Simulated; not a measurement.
Born–Oppenheimer molecular dynamics of C5H9N (15 atoms, charge 0, multiplicity 1). It goes on from the last frame of an earlier run, with new velocities.

The calculation used RKS PBE0-D4/STO-3G.

```yaml
ensemble: NVT, Nosé–Hoover chain
time_step: 0.5 fs
steps_asked: 296
set_temperature: 700 K
thermostat: time constant 100 fs, chain length 5
seed: 772220
```

First frame:

```xyz
15
Properties=species:S:1:pos:R:3
C -1.857 -1.475 0.980
C -0.983 -1.010 0.301
N -0.087 -0.383 -0.551
C 0.838 -1.362 -1.078
C 0.703 0.799 0.047
C -0.279 1.938 0.588
H -2.591 -1.987 1.654
H 0.349 -2.360 -1.323
H 1.558 -1.550 -0.260
H 1.354 -0.866 -1.901
H 1.386 1.144 -0.798
H 1.486 0.346 0.804
H -0.547 1.918 1.656
H 0.099 2.934 0.397
H -1.274 1.954 0.186
```

(1) What does the run give?

(2) What happens to the structure?

(3) How do temperature and energy run in time?

Results:

(1) The run went to its last step.

| Property | Result |
| --- | --- |
| steps done | 296 |
| time covered | 148 fs |
| mean temperature over the second half | 670 K |
| spread of the potential energy over the second half | 13.3 meV per atom |
| mean potential energy of the second half above the start | 17.4 meV per atom |

The conserved energy stayed within 0.65 meV per atom of its start (net change 0.31 meV per atom), so the integration is sound. A run of 0.15 ps of so small a system gives no equilibrium averages. Limits of this set-up: minimal basis.

(2) The same pairs are bonded in the first frame and the last. Pairs count as bonded within 1.25 times the sum of covalent radii (0.12 Å more for H–H). Another seed would give other details.

(3) 
```tsv
time (fs)	T (K)	potential energy less start (eV)	conserved less start (meV/atom)
0.0	700	0.000	0.00
12.0	667	0.058	0.16
24.0	581	0.208	0.33
36.0	699	0.013	0.06
48.0	701	0.018	-0.06
60.0	510	0.360	0.44
72.0	488	0.414	0.28
84.0	478	0.456	0.17
96.0	469	0.516	0.51
108.0	837	-0.054	0.09
120.0	947	-0.172	0.12
132.0	689	0.343	0.63
144.0	845	0.150	0.06
```

The run took 15 min on 1 thread of Intel(R) Xeon(R) Platinum 8259CL CPU @ 2.50GHz (Skylake/Cascade Lake), on a shared host, peak memory 0.12 GiB.
